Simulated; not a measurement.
What each rung costs, and what it gives

Saddle point of C3H5F, closed shell (C₃H₅F (C=C(C)F) → C₃H₅F (C=C(C)F); bonds formed: H1–C5; bonds broken: H1–C2), PBE0-D4/def2-TZVP structure:

H1  (-0.381, -0.936, -0.350)
C2  (0.825, -0.221, -0.800)
C3  (0.220, 0.541, 0.202)
F4  (0.694, 1.706, 0.638)
C5  (-0.940, -0.062, 0.694)
H6  (1.908, -0.258, -0.919)
H7  (0.281, -0.311, -1.737)
H8  (-0.809, -0.985, 1.251)
H9  (-1.799, 0.526, 1.019)
(Å)

Barriers are electronic and count from the start structure reached by relaxing down the imaginary mode.

Program: an electronic-structure code. Basis: as named in each row. Cores are frozen in the correlated methods. B3LYP uses VWN-RPA correlation. Extrapolation: Hartree–Fock as exp(−7.88 √X), correlation as X^−2.97.

Times are rough, for one single point on 2 threads of a shared host (Intel Xeon Platinum 8488C).

The estimate by CCSD(T) at an estimated basis limit (MP2 extrapolated from triple and quadruple zeta, plus CCSD(T) − MP2 in triple zeta) is 343.5 kJ/mol.

```tsv
method	basis	time (s)	barrier (kJ/mol)	method less estimate
HF	STO-3G	under 1	550.8	207.4
PBE-D4	STO-3G	under 1	373.3	29.8
SPW92	def2-SVP	under 1	280.0	-63.4
B3LYP-D4	6-31G	under 1	361.8	18.3
PBE-D4	def2-SVP	under 1	297.8	-45.7
PBE0-D4	def2-SVP	under 1	325.2	-18.3
SPW92	def2-TZVPP	under 1	285.3	-58.1
PBE-D4	def2-TZVPP	1	302.3	-41.1
BLYP-D4	def2-TZVPP	1	319.0	-24.4
BHLYP-D4	def2-TZVPP	2	368.4	25.0
B3LYP-D4	def2-TZVPP	2	338.1	-5.4
PBE0-D4	def2-TZVPP	2	326.9	-16.6
r2SCAN-D4	def2-TZVPP	2	325.2	-18.2
CAM-B3LYP-D4	def2-TZVPP	2	347.6	4.2
wB97M-V	def2-SVP	3	333.9	-9.6
CCSD(T)	def2-SVP	3	352.0	8.5
r2SCAN0-D4	def2-TZVPP	3	340.8	-2.6
B2PLYP	def2-TZVPP	4	343.0	-0.5
PBE-QIDH	def2-TZVPP	4	343.3	-0.2
RPA on PBE	def2-TZVPP	4	341.2	-2.3
B97M-V	def2-TZVPP	5	337.2	-6.2
wB97M-V	def2-TZVPP	5	338.4	-5.0
wB97X-V	def2-TZVPP	5	346.9	3.5
MP2	def2-QZVPP	19	336.5	-7.0
CCSD(T)	def2-TZVPP	42	344.5	1.0
```

All methods are single points on the PBE0-D4 structures.

No T1 diagnostic of these runs exceeds 0.013. The restricted Hartree–Fock reference is unstable towards an unrestricted one at one or more of these structures.
